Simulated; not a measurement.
The input, for the program:

```yaml
crystal:
  periodic: [false, false, false]
  atoms:
    - {symbol: B, position_ang: [0.000000, 0.000000, 1.601001]}
    - {symbol: B, position_ang: [0.000000, 0.000000, 0.008300]}
    - {symbol: S, position_ang: [0.000000, 0.000000, -1.609301]}
basis:
  gaussian: {orbitals: STO-3G}
total_charge: 1
magnetization: {spin_polarized: false, initial_magnetization: 1}
correlation: {method: sc_nevpt2, electrons: outside_noble_gas, active_space: {window: {electrons: 3, orbitals: 3}, states: [{multiplicity: 3, weights: []}]}}
accuracy: high
```

```sh
$ dft run in.yaml --threads 1 --pin off --events-out ev --progress --plain --max-ram 2393MiB
```

Problem. How does this run end?

Solution. Refused. The input was made wrong on purpose (impossible set of states or weights), so the run isn't a sound calculation of what was asked.
```
Error: set 0 has no weights, but each of its states needs one positive weight
```

Time and hardware: the run behind this (3 atoms in its input) lasted 0.09 s of wall time on one thread of AMD EPYC. The host was shared with other jobs. The program was a development build.
